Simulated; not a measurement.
System: H2F, doublet: collinear H-F-H surface. Scanned: H-F distance and F-H distance.

Computed with MP2 on UHF/cc-pVDZ, frozen core.

Energy in kJ/mol above the lowest grid point; x is the H-F distance (Å), y the F-H distance (Å).

```
|.   .:=#@@@@@|
|:   .:=#@@@@@|
|:.  .:=#@@@@@|
|:.  :-+#@@@@@|
|-:..--+#%@@@@|
|=-::-=**#####|
|+=--==+**+++=|
|#+===++==-:::|
|%#*++==-:....|
|@%**+=-:..   |
|@@%#+=-:.    |
|@@@%*+=-:.   |
|@@@@%#+=-:::.|
```
Scale: ten equal steps from 0.0 (start of ' ') to 422.7 (end of '@'), in the order ' .:-=+*#%@'; the grid is unevenly spaced, with columns at x = 0.78, 0.83, 0.92, 0.97, 1.10, 1.16, 1.28, 1.37, 1.53, 1.73, 1.95, 2.16, 2.67 and rows at y = 0.78 (bottom), 0.85, 0.91, 1.01, 1.07, 1.18, 1.30, 1.39, 1.49, 1.75, 1.93, 2.28, 2.67 (top).

Values above 423 kJ/mol are shown as the top step.

Q: List the wells on the grid and the pass between the two lowest.

A: Points that lie below all their neighbours on the grid: x = 0.92, y = 2.67 on the edge of the grid (0.0 kJ/mol); x = 2.67, y = 0.91 on the edge of the grid (0.3 kJ/mol). The lowest path on the grid (diagonal steps allowed) from the first to the second passes x = 1.10, y = 1.18 at 204.3 kJ/mol.
